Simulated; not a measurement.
1T (CdI2-type) HfSe₂ was calculated with HSE06-D3(BJ) (PAW).

Settings: plane-wave cutoff 460 eV, 9×9×4 k mesh (along the axes of the cell as run), Fermi–Dirac smearing 0.01 eV, scalar-relativistic PAW data made under PBE.

Cell (relaxed at this level):

```xyz
3
Lattice="1.8525 -3.2086 0.0000 1.8525 3.2086 0.0000 0.0000 0.0000 5.9832" Properties=species:S:1:pos:R:3 pbc="T T T"
Hf     0.0000     0.0000     0.0000
Se     1.8525     1.0695     1.5698
Se     1.8525    -1.0695     4.4135
```

Q: Predict the band gap and smallest direct gap on the k points sampled.

A: 
* **band gap**: 0.81 eV
* **smallest direct gap on the k points sampled**: 2.06 eV

Spin–orbit coupling is not included.

Static lattice: no zero-point or thermal effects.

The result took around 90 core-minutes (rough).
